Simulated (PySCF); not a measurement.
# Which functional comes closest?

Molecule: benzyl fluoride, C7H7F.

Cartesian coordinates in Å; atom numbers follow the order of the lines, from 1:
```xyz
15

F     2.6917   -1.1481    0.4719
C     2.1988    0.1157    0.2873
C     0.7087    0.1087    0.0910
C     0.0242    1.3114   -0.1141
C    -1.3557    1.3135   -0.2969
C    -2.0676    0.1132   -0.2766
C    -1.3890   -1.0857   -0.0725
C    -0.0062   -1.0889    0.1107
H     2.6978    0.5601   -0.5924
H     2.4651    0.7267    1.1682
H     0.5749    2.2570   -0.1312
H    -1.8805    2.2585   -0.4562
H    -3.1505    0.1152   -0.4202
H    -1.9388   -2.0299   -0.0554
H     0.5329   -2.0237    0.2711
```

Geometry PBE0-D3(BJ)/def2-SVP throughout; GIAO in PySCF 2.14.0 with density-fitted response routines, gas phase, one conformer, non-relativistic; equivalent atoms averaged; basis pcSseg-1.

Reference values (estimated from measurements, as parent shift plus tabulated substituent increments; solution, not stated per compound (mostly CDCl3 or CCl4); Pretsch, Buehlmann, Badertscher, Structure Determination of Organic Compounds, 4th ed. (2009)): δ(C4/C8) = 127.8 ppm, δ(C5/C7) = 128.9 ppm, δ(C6) = 129.0 ppm. Computed shifts are taken against TMS, calculated as an isolated molecule at each level.

Question: How do the functionals HF, PBE, B3LYP, PBE0, B97-2, BHandHLYP, CAM-B3LYP, LC-wPBE perform against the reference? Times are CPU seconds on shared hosts with different chips, so compare them loosely.

Answer: 
| functional | kind | C4/C8 | C5/C7 | C6 | mean abs. error C | core-s |
| --- | --- | --- | --- | --- | --- | --- |
| HF | Hartree–Fock | 130.2 | 136.8 | 134.2 | 5.2 | 15 |
| PBE | GGA | 124.8 | 131.5 | 129.9 | 2.2 | 21 |
| B3LYP | global hybrid | 128.0 | 134.6 | 132.8 | 3.2 | 15 |
| PBE0 | global hybrid | 127.6 | 134.1 | 132.3 | 2.9 | 20 |
| B97-2 | global hybrid | 124.7 | 131.0 | 129.3 | 1.8 | 15 |
| BHandHLYP | global hybrid | 130.2 | 136.7 | 134.7 | 5.3 | 32 |
| CAM-B3LYP | range-separated hybrid | 131.1 | 137.8 | 135.9 | 6.4 | 24 |
| LC-wPBE | range-separated hybrid | 133.4 | 139.9 | 137.9 | 8.5 | 25 |

For 13C the closest is B97-2 (1.8 ppm) and the furthest LC-wPBE (8.5 ppm). One molecule is a small sample, and vibrational and solvent effects are absent from the calculation.
